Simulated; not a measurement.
Reactions of C3H8N2, SMILES `NC1CC1N`.

Computed with an electronic-structure code on PBE0-D4/def2-TZVP structures; ΔE is electronic, products minus reactants. CCSD(T)/CBS adds triple-zeta CCSD(T) − MP2 to the extrapolated MP2 energy (def2 sets, frozen cores). This one scheme is used for every species, atoms too. Functionals use def2-TZVPP. No spin–orbit coupling; open shells (•) take unrestricted orbitals. Spin–orbit coupling would lower the free atoms: a little for C. Each species was taken in one conformer, which may not be the lowest.

| reaction | ωB97M-V (kJ/mol) |
| --- | --- |
| `N[C@H]1C[C@@H]1N` → `C=C(N)CN` | -57 |
| `N[C@H]1C[C@@H]1N` → `CCC(=N)N` | -115 |
| `N[C@H]1C[C@@H]1N` → 3 C• + 8 H• + 2 N• | 5002 |
| `N[C@H]1C[C@@H]1N` + H₂ → `NC1CC1` + NH₃ | -92 |
| `N[C@H]1C[C@@H]1N` → `C/N=C/NC` | -50 |

Q: Give the CCSD(T)/CBS values in the same order. (An estimate is asked.)

A: the program gave: -62, -118, 4967, -93, -51 kJ/mol.

Largest T1 diagnostic: 0.012, for `C/N=C/NC`.

Wall times of runs on species here: CCSD(T)/def2-TZVPP single point (7 runs), 0.1 s to 3.4 min each. They ran on 2 to 4 threads of various AMD EPYC, Arm Neoverse and Intel Xeon processors (where recorded). Some shared hosts; development build.
